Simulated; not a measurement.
A run for the program: U-PBE/cc-pV(T+d)Z on CH3Cl (SMILES CCl), a point of a bond scan (R = 3.140 Å). Files ending in .json are basis or fitting sets from the Basis Set Exchange.

Input:
```yaml
crystal:
  periodic: [false, false, false]
  atoms:
    - {symbol: C, position_ang: [-1.13203086, -0.05804105, -0.02637259]}
    - {symbol: Cl, position_ang: [2.00320953, 0.10270779, 0.04666819]}
    - {symbol: H, position_ang: [-1.42221607, -0.70023707, -0.85239315]}
    - {symbol: H, position_ang: [-1.47516431, -0.47156717, 0.91712554]}
    - {symbol: H, position_ang: [-1.52253074, 0.94518825, -0.16770178]}
basis:
  gaussian:
    orbitals: cc-pV_T+d_Z.json
hamiltonian:
  xc: {name: PBE}
magnetization: {spin_polarized: true, initial_magnetization: 0}
```

Program output:

```
WARN dft: RAYON_NUM_THREADS=1 ignored (pool sized by the plan → 1); use --threads N
Functional definition: PBE
integrals: 0.03 GiB planned
661 factors; their error is unknown
mean field: 0.29 GiB planned
mean field evaluation 1: about -13582.5383 eV, gradient 5.0e1 eV
mean field evaluation 2: about -13557.2424 eV, gradient 7.5e1 eV
mean field evaluation 4: about -13580.1952 eV, gradient 3.7e1 eV
mean field evaluation 8: about -13597.0323 eV, gradient 1.7e1 eV
mean field evaluation 16: about -13599.3893 eV, gradient 2.5e-5 eV
mean field evaluation 32: about -13599.3654 eV, gradient 1.7e0 eV
mean field evaluation 64: about -13594.6196 eV, gradient 1.7e1 eV
mean field evaluation 96: about -13597.2336 eV, gradient 7.5e0 eV
mean field evaluation 128: about -13594.6196 eV, gradient 1.7e1 eV
mean field -13599.49578311 eV, -499.7722519598 hartree, gradient 7.5e-6 eV, S^2 0.445275; 8 other end points of the search recorded, 0 dependent functions left out
reference -13599.49581323 eV, -499.7722530668 hartree; 13, 13 occupied and 98, 98 virtual orbitals, 661 factors
Total energy: -13599.49581323 eV, -499.7722530668 hartree
```

Self-consistency was reached. Its determinant has ⟨S²⟩ = 0.45, a mixture of spin states.

Cost: around 12 core-seconds (rough).
